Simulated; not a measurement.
System: hcp Tc. Method: LDA (PAW).

Settings: plane-wave cutoff 520 eV, 30×30×16 k mesh (along the axes of the cell as run), Fermi–Dirac smearing of 0.055 eV width, no spin polarisation, scalar-relativistic PAW data made under PBE.

Computed at the level's own relaxed cell.

```
CELL_PARAMETERS angstrom
      2.70962     0.00000     0.00000
     -1.35481     2.34660     0.00000
      0.00000     0.00000     4.33222
ATOMIC_POSITIONS crystal
  Tc 0.66667 0.33333 0.75000
  Tc 0.33333 0.66667 0.25000
```

Task: Give the elastic tensor (Voigt notation, GPa, ions relaxed, in the Cartesian axes of the cell as printed).

Result: 
```
  555.8   251.9   215.6     0.0     0.0     0.0
  251.9   555.8   215.6     0.0     0.0     0.0
  215.6   215.6   606.8     0.0     0.0     0.0
    0.0     0.0     0.0   154.5     0.0     0.0
    0.0     0.0     0.0     0.0   154.5     0.0
    0.0     0.0     0.0     0.0     0.0   151.9
```

The computed numbers hold no vibrational or temperature effects.
